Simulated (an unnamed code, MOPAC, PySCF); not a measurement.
Dimer: H2S (SMILES S) (first 3 atoms) with H2S (SMILES S); geometry from B3LYP-D3(BJ)/def2-TZVP, rigid monomers moved along the line of their centres of mass till S1···H5 is 3.80 Å.
(charge 0, multiplicity 1):
```csv
atom,x (Å),y (Å),z (Å)
S,-0.5316,-0.1702,-0.0467
H,0.1357,0.9816,-0.2242
H,0.5117,-0.9104,-0.4554
S,1.4981,-0.5262,4.6567
H,0.8443,-0.4345,3.4821
H,0.4176,-1.0040,5.2938
```

Monomers are frozen at their geometry in the pair; levels with a basis set take the counterpoise correction. Rows marked so take none.

Cores are frozen in the correlated methods. CBS(a, b) extrapolates the correlation energy as X⁻³ and adds the Hartree–Fock energy of set b. Rows in 6-31G* carry no dispersion term and start afresh at each structure (6-31G* with six Cartesian d functions). MP2/6-31G* freezes PySCF's default core. The state that AM1 reach isn't checked.

Programs: the unnamed code with Gaussian orbitals; MOPAC for AM1 (differences of heats of formation); PySCF for 6-31G* rows. Values without a source in brackets are computed.

```csv
level,interaction energy (meV)
AM1,-23.3
HF/6-31G*,-23.5
B3LYP/def2-TZVPPD,-19.7
wB97M-V/def2-TZVPPD,-34.0
MP2/6-31G* (no counterpoise),-36.0
MP2/aug-cc-pV(D+d)Z,-37.5
"MP2/CBS(aug-cc-pV(T+d)Z, aug-cc-pV(Q+d)Z)",-38.5
SCS-MP2/aug-cc-pV(Q+d)Z,___
"MP2/CBS(aug-cc-pV(T+d)Z, aug-cc-pV(Q+d)Z) + ΔCCSD(T)/aug-cc-pV(T+d)Z",-36.1
```

### Question
Fill in the missing entries.

### Answer

- SCS-MP2/aug-cc-pV(Q+d)Z, interaction energy (meV): -33.2
